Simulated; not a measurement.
Diatomic CH, multiplicity 2 (the spin of the measured ground state). The T1 diagnostic near the minimum is 0.109, so single-reference values are doubtful.

D_e counts from the fitted minimum to each atom's lowest state at the same level, without counterpoise.

Cores are frozen in the correlated methods.

Run with an electronic-structure code.

What bond energy D_e does wB97X-V/def2-TZVPP give?

83.7 kcal/mol

Estimate the bond energy D_e that CCSD/def2-QZVPP returns for this input.

81.9 kcal/mol

Estimate the bond energy D_e that CCSD(T)/aug-cc-pVQZ returns for this input.

83.1 kcal/mol

Doubts at one or more of the structures used: a spin-contaminated determinant (CCSD/def2-QZVPP, CCSD(T)/aug-cc-pVQZ); T1 above 0.05 (CCSD/def2-QZVPP, CCSD(T)/aug-cc-pVQZ).
